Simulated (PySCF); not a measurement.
PySCF calculation with GFN2-xTB geometry and shieldings: GIAO PBE0/pcSseg-1; rapidly exchanging positions averaged, non-relativistic Hamiltonian, one conformer, no solvent.

References, each an isolated molecule treated in the same way: 1H (σref 31.72), 13C (σref 186.93) vs TMS. Shifts are as computed. Against solution values, carbons near 30 ppm lie about +3 ppm off and those near 130 ppm about +5 ppm; carbons on Cl a further +6 ppm. Of 1211 compounds with measured shifts, 218 miss one by over three times the rms of a fit or turn the order of signals round; such compounds aren't used in these exercises. Carbons bonded to Cl come out too deshielded.

(1) Order these molecules by the shift of their most shielded carbon, lowest δ first.
A. c1ncncn1
B. O=C([SiH3])C[SiH3]
C. C/C=C/c1ccncc1

(2) Order these molecules by the shift of their most shielded carbon-bound hydrogen, lowest δ first.
A. O=C([SiH3])C[SiH3]
B. c1ncncn1
C. C=C(Cl)C(=C)C(=C)CCl
D. C/C=C/c1ccncc1

(3) How many 13C and 1H signals does each give (equivalence by symmetry and fast rotation, but not about amide C–N or C=N bonds)? `C=C(Cl)C(=C)C(=C)CCl`, `c1ncncn1`, `O=C([SiH3])C[SiH3]`, `C/C=C/c1ccncc1`

Answers

(1) C (23.2 ppm, allylic methyl carbon), B (39.4 ppm, sp3 CH2 bonded to Si, α to a carbonyl), A (172.9 ppm, aromatic CH between two ring heteroatoms).

(2) D (2.14 ppm, hydrogen on an allylic methyl carbon), A (2.70 ppm, hydrogen on an sp3 CH2 bonded to Si, α to a carbonyl), C (4.36 ppm, hydrogen on an allylic sp3 CH2 bonded to Cl), B (9.46 ppm, hydrogen on an aromatic CH between two ring heteroatoms).

(3) C=C(Cl)C(=C)C(=C)CCl: 7 C, 7 H; c1ncncn1: 1 C, 1 H; O=C([SiH3])C[SiH3]: 2 C, 3 H; C/C=C/c1ccncc1: 6 C, 5 H.

Cost: 4 timed runs behind this (PBE0/pcSseg-1 NMR shielding; inputs of 9 to 18 atoms) took 7.3 s to 1.9 min of wall time each, on one thread of Arm Neoverse N1 or Arm Neoverse V1 (where recorded). Some hosts were shared with other jobs.
